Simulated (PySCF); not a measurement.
# doublet [C6H12]+ at 6 levels

We compute a comparison of 6 runs (U-r2SCAN/6-31G*, U-revPBE/6-31G*, UBLYP/6-31G*, UM06-L/6-31G*, UPBE0/6-31G*, UTPSS/6-31G*) of doublet [C6H12]+. The job is set up through a Python script.

The calculation is run with PySCF 2.14.0.

1 further run of the same task is left out (set aside as unsound or not needed).

**1. The molecule**

The species is [C6H12]+ (18 atoms), meant as a doublet with charge +1. SMILES of the parent species: `C/C=C\CCC`. The coordinates come from a GFN2-xTB relaxation. This is one conformer, not always the lowest. That shape belongs to the parent species and isn't relaxed for this state.

Some bond lengths: C1–C2 1.499 Å, C2–C3 1.324 Å, C3–C4 1.497 Å, C4–C5 1.532 Å, C5–C6 1.523 Å, C1–H7 1.090 Å, C1–H8 1.088 Å, C1–H9 1.086 Å, C2–H10 1.082 Å, C3–H11 1.083 Å, C4–H12 1.095 Å, C4–H13 1.090 Å, C5–H14 1.092 Å, C5–H15 1.092 Å, C6–H16 1.088 Å, C6–H17 1.088 Å. Some angles: C1–C2–C3 125.6°, C2–C3–C4 126.3°, C3–C4–C5 111.5°, C4–C5–C6 111.7°, C1–C2–H10 115.6°, C3–C2–H10 118.9°, C2–C1–H7 110.6°, C2–C1–H8 111.0°, C2–C1–H9 110.6°, C2–C3–H11 119.2°.

**2. A single-point energy at U-r2SCAN/6-31G(d) (spherical functions) (run 1)**

The input, run.py:

```python
from pyscf import gto, dft

mol = gto.M(
    atom='''
C     -3.737066    -2.302197     0.914117
C     -1.410057    -1.980943     2.496725
C      0.877532    -1.452538     1.631249
C      1.594929    -1.061081    -1.076388
C      2.703140     1.579055    -1.508927
C      0.748936     3.642428    -1.049743
H     -3.624608    -4.031353    -0.198535
H     -3.968633    -0.727053    -0.386657
H     -5.408056    -2.413483     2.101451
H     -1.669630    -2.233694     4.509189
H      2.425086    -1.257140     2.955796
H      3.020028    -2.469853    -1.589203
H     -0.034998    -1.331293    -2.305617
H      4.308065     1.859339    -0.241261
H      3.400713     1.711808    -3.447371
H     -0.816456     3.458652    -2.370057
H      0.003817     3.506368     0.861110
H      1.587257     5.502996    -1.295899
''',
    unit='bohr',
    max_memory=1860,
    charge=1,
    basis='6-31g*',
    spin=1,
    verbose=3,
)

mf = dft.UKS(mol, xc='r2scan')
mf.conv_tol = 1e-10
mf.grids.level = 5
mf.kernel()
if not mf.converged:
    mf = mf.newton().run(mf.mo_coeff, mf.mo_occ)

energy = mf.e_tot
print('E = %.10f Eh' % energy)
```

Started as:

```sh
$ OMP_NUM_THREADS=1 python run.py
```

Output:

```text
WARN: HOMO -0.308014434700294 >= LUMO -0.308014434700296

converged SCF energy = -235.357085584009  <S^2> = 0.75350671  2S+1 = 2.0035036
E = -235.3570855840 Eh
```

Wall time 3.9 min (1 thread of Arm Neoverse V2, shared host); peak memory 0.65 GiB.

**3. The energy at U-revPBE/6-31G(d) (spherical functions) (run 2)**

The input, input.py:

```python
from pyscf import gto, dft

mol = gto.M(
    atom='''
C   -1.977570  -1.218270   0.483730
C   -0.746170  -1.048270   1.321210
C    0.464370  -0.768650   0.863220
C    0.844000  -0.561500  -0.569600
C    1.430440   0.835600  -0.798490
C    0.396320   1.927490  -0.555500
H   -1.918060  -2.133300  -0.105060
H   -2.100110  -0.384740  -0.204610
H   -2.861820  -1.277160   1.112040
H   -0.883530  -1.182020   2.386160
H    1.283300  -0.665250   1.564140
H    1.598130  -1.306990  -0.840970
H   -0.018520  -0.704490  -1.220080
H    2.279730   0.983920  -0.127670
H    1.799580   0.905850  -1.824270
H   -0.432050   1.830240  -1.254180
H    0.002020   1.855490   0.455680
H    0.839940   2.912060  -0.685760
''',
    basis='6-31g*',
    spin=1,
    verbose=4,
    charge=1,
    max_memory=1860,
)

mf = dft.UKS(mol)
mf.xc = 'revpbe'
mf.conv_tol = 1e-10
mf.grids.level = 5
mf.kernel()
if not mf.converged:
    mf = mf.newton().run(mf.mo_coeff, mf.mo_occ)

energy = mf.e_tot
print('E = %.10f Eh' % energy)
```

Started as:

```sh
$ OMP_NUM_THREADS=1 python input.py
```

Output:

```text
PySCF version 2.14.0

[... 126 lines left out ...]
converged SCF energy = -235.442542170865  <S^2> = 0.75159516  2S+1 = 2.0015945
E = -235.4425421709 Eh
```

It took 98 s on 1 thread of Arm Neoverse V2, shared host; peak memory 0.61 GiB.

**4. A single-point energy at UBLYP/6-31G(d) (spherical functions) (run 3)**

The input, calc.py:

```python
from pyscf import gto, dft

mol = gto.Mole()
mol.atom = [
    ('C', (-1.977570, -1.218270, 0.483730)),
    ('C', (-0.746170, -1.048270, 1.321210)),
    ('C', (0.464370, -0.768650, 0.863220)),
    ('C', (0.844000, -0.561500, -0.569600)),
    ('C', (1.430440, 0.835600, -0.798490)),
    ('C', (0.396320, 1.927490, -0.555500)),
    ('H', (-1.918060, -2.133300, -0.105060)),
    ('H', (-2.100110, -0.384740, -0.204610)),
    ('H', (-2.861820, -1.277160, 1.112040)),
    ('H', (-0.883530, -1.182020, 2.386160)),
    ('H', (1.283300, -0.665250, 1.564140)),
    ('H', (1.598130, -1.306990, -0.840970)),
    ('H', (-0.018520, -0.704490, -1.220080)),
    ('H', (2.279730, 0.983920, -0.127670)),
    ('H', (1.799580, 0.905850, -1.824270)),
    ('H', (-0.432050, 1.830240, -1.254180)),
    ('H', (0.002020, 1.855490, 0.455680)),
    ('H', (0.839940, 2.912060, -0.685760)),
]
mol.verbose = 3
mol.charge = 1
mol.basis = '6-31g*'
mol.max_memory = 1860
mol.spin = 1
mol.build()

mf = dft.UKS(mol, xc='blyp')
mf.conv_tol = 1e-10
mf.grids.level = 5
mf.kernel()
if not mf.converged:
    mf = mf.newton().run(mf.mo_coeff, mf.mo_occ)

e_final = mf.e_tot
print(f'total energy: {e_final:.8f} hartree')
```

Started as:

```sh
$ OMP_NUM_THREADS=1 python calc.py
```

Output:

```text
converged SCF energy = -235.366750051749  <S^2> = 0.75128359  2S+1 = 2.0012832
total energy: -235.36675005 hartree
```

Run time: 98 s. Hardware: 1 thread of Arm Neoverse V2, shared host; peak memory 0.61 GiB.

Runs 4 to 5 aren't shown in full; the table further down has their settings and results.

**5. The energy at UTPSS/6-31G(d) (spherical functions) (run 6)**

The input, input.py:

```python
from pyscf import gto, dft

system = gto.M(
    atom='''
C     -3.737066    -2.302197     0.914117
C     -1.410057    -1.980943     2.496725
C      0.877532    -1.452538     1.631249
C      1.594929    -1.061081    -1.076388
C      2.703140     1.579055    -1.508927
C      0.748936     3.642428    -1.049743
H     -3.624608    -4.031353    -0.198535
H     -3.968633    -0.727053    -0.386657
H     -5.408056    -2.413483     2.101451
H     -1.669630    -2.233694     4.509189
H      2.425086    -1.257140     2.955796
H      3.020028    -2.469853    -1.589203
H     -0.034998    -1.331293    -2.305617
H      4.308065     1.859339    -0.241261
H      3.400713     1.711808    -3.447371
H     -0.816456     3.458652    -2.370057
H      0.003817     3.506368     0.861110
H      1.587257     5.502996    -1.295899
''',
    basis='6-31g*',
    verbose=4,
    charge=1,
    spin=1,
    unit='bohr',
    max_memory=1860,
)

mf = dft.UKS(system)
mf.xc = 'tpss'
mf.conv_tol = 1e-10
mf.grids.level = 5
mf.kernel()
if not mf.converged:
    mf = mf.newton().run(mf.mo_coeff, mf.mo_occ)

e_final = mf.e_tot
print(f'total energy: {e_final:.8f} hartree')
```

Started as:

```sh
$ OMP_NUM_THREADS=1 python input.py
```

Output:

```text
PySCF version 2.14.0

[... 68 lines left out ...]
WARN: HOMO -0.303952135366174 >= LUMO -0.303952135366173
[... 58 lines left out ...]
converged SCF energy = -235.564734866936  <S^2> = 0.7521371  2S+1 = 2.002136
total energy: -235.56473487 hartree
```

It took 3.9 min on 1 thread of Arm Neoverse V2, shared host; peak memory 0.65 GiB.

**6. The series**

| run | level | energy (Eh) | HOMO energy (eV) | LUMO energy (eV) | ⟨S²⟩ | wall time |
| --- | --- | --- | --- | --- | --- | --- |
| 1 | U-r2SCAN/6-31G* (spherical functions) | -235.357086 | -12.77 | -11.51 | 0.754 | 3.9 min |
| 2 | U-revPBE/6-31G* (spherical functions) | -235.442542 | -12.44 | -11.61 | 0.752 | 98 s |
| 3 | UBLYP/6-31G* (spherical functions) | -235.366750 | -12.32 | -11.54 | 0.751 | 98 s |
| 4 | UM06-L/6-31G* (spherical functions) | -235.475917 | -12.73 | -11.60 | 0.753 | 3.8 min |
| 5 | UPBE0/6-31G* (spherical functions) | -235.220548 | -13.80 | -10.86 | 0.752 | 94 s |
| 6 | UTPSS/6-31G* (spherical functions) | -235.564735 | -12.63 | -11.59 | 0.752 | 3.9 min |

**7. Summary of results**

```
                                 quantity          value
                      run 6: total energy  -235.56473 Eh
run 6: HOMO energy (highest over α and β)      -12.63 eV
 run 6: LUMO energy (lowest over α and β)      -11.59 eV
                              run 6: ⟨S²⟩          0.752
```

**Reading.** Totals of different functionals can't be ranked against each other. All runs together took 16 min, the longest 3.9 min.
